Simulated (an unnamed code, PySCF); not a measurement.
Species: CH₃N, net charge 0, singlet state. 
Structure (B3LYP-D3(BJ)/def2-TZVP (unnamed code) minimum search):
SMILES: N=C
```xyz
5

C     -0.5561     0.1803     0.0310
N      0.6007    -0.3213    -0.0448
H     -1.4210    -0.4825    -0.0049
H     -0.7700     1.2493     0.1322
H      1.3223     0.4006     0.0002
```

Dipole moments at this geometry, in debye (magnitudes).

```
level                program  dipole (D)
-------------------  -------  ----------
HF/def2-TZVPD          PySCF        2.22
PBE/def2-TZVPD       unnamed        1.92
BLYP/def2-TZVPD      unnamed        1.93
BP86/def2-TZVPD        PySCF         ___
TPSS/def2-TZVPD        PySCF        1.94
B3LYP/def2-TZVPD     unnamed        2.01
PBE0/def2-TZVPD      unnamed        2.00
r2SCANh/def2-TZVPD   unnamed        1.99
wB97M-V/def2-TZVPD   unnamed        2.03
CCSD(T)/aug-cc-pVDZ  unnamed         ___
```

Q: Some entries are withheld; supply them.

A: 
- BP86/def2-TZVPD, dipole (D): 1.93
- CCSD(T)/aug-cc-pVDZ, dipole (D): 2.00

Measured: 2.00 D (NIST CCCBDB, as tabulated in the package chemicals), a vibrational average. This is an older compilation, not checked against later work.
